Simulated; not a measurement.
Bulk modulus B0 (GPa) of a set of cubic elemental solids other than molecular ones (27 solids), computed with PBE (PAW) and with PBE0 (PAW). The set holds measured phases with no doubt noted on the run or the magnetic state but for the caveats below. 1 more of the class have both values but aren't in it, for one of these reasons: built or high-temperature cells, doubts on the run or the magnetic state, unlike cells, values of zero, layered or molecular crystals. Solids without a value at one level (not run, failed, or a magnetic order lost), or held back for tests, aren't counted.

All rows, in order of the shift (worked out from unrounded values):

| solid | PBE | PBE0 | shift (%) |
|---|---|---|---|
| bcc Fe | 197 | 170 | -13.8 |
| fcc Sr | 11.6 | 10.7 | -8.1 |
| fcc Cu | 141 | 130 | -7.4 |
| fcc Ag | 91.5 | 85.7 | -6.4 |
| bcc Ta | 194 | 185 | -4.8 |
| bcc Li | 13.9 | 13.3 | -4.1 |
| bcc K | 3.58 | 3.46 | -3.4 |
| bcc Rb | 2.78 | 2.70 | -3.0 |
| bcc Ba | 8.70 | 8.45 | -2.9 |
| bcc Na | 7.77 | 7.55 | -2.8 |
| bcc Cs | 1.96 | 1.94 | -0.9 |
| fcc Ca | 17.4 | 17.9 | +3.4 |
| fcc Pd | 168 | 176 | +4.8 |
| fcc Au | 139 | 148 | +6.0 |
| fcc Al | 76.9 | 83.2 | +8.2 |
| diamond | 433 | 471 | +8.6 |
| fcc Pt | 248 | 270 | +9.0 |
| bcc W | 303 | 336 | +10.8 |
| fcc Pb | 39.2 | 43.5 | +11.1 |
| diamond-structure Si | 88.7 | 99.4 | +12.1 |
| bcc Mo | 259 | 292 | +12.9 |
| fcc Ir | 347 | 397 | +14.4 |
| fcc Rh | 257 | 294 | +14.6 |
| bcc V | 182 | 211 | +15.8 |
| bcc Nb | 169 | 197 | +16.3 |
| grey tin (α-Sn) | 35.1 | 43.8 | +25 |
| diamond-structure Ge | 59.0 | 74.1 | +26 |

The shift from PBE to PBE0 has a median of +6.0 %, and eight in ten lie between -6.8 % and +16.0 %; PBE0 is the larger in 16 and the smaller in 11 of 27. Each level is at its own cell, so the shift holds the change of volume too.

The program's runs of these crystals have no spin polarisation, but for bcc Fe. Meta-GGAs and exact exchange favour moments, which can bear on fcc Pd, bcc Fe, bcc V, fcc Pt, fcc Rh.

Density-functional runs with spin start from parallel moments for bcc Fe.

Spin–orbit coupling is left out, also for the solids with elements from indium on (bcc Ta, fcc Pt, bcc Ba, grey tin (α-Sn), bcc W, fcc Ir, bcc Cs, fcc Pb, fcc Au); its size isn't shown.

Exact exchange on metals is sensitive to the k mesh, and PBE0 was run on coarser meshes than PBE (14×14×14 against 24×24×24 for bcc Ta and bcc Nb, for example), so part of a metal's shift can come from the mesh. The fall for bcc Ta, where bcc V and bcc Nb of the same group rise by about 16 %, is doubtful for this reason.

Each level is taken at its own relaxed cell. Caveats: the gap of the solid is closed in this run (PBE: diamond-structure Ge). The program's density-functional and Hartree–Fock values are scalar-relativistic unless marked +SOC, with PAW data made under PBE.
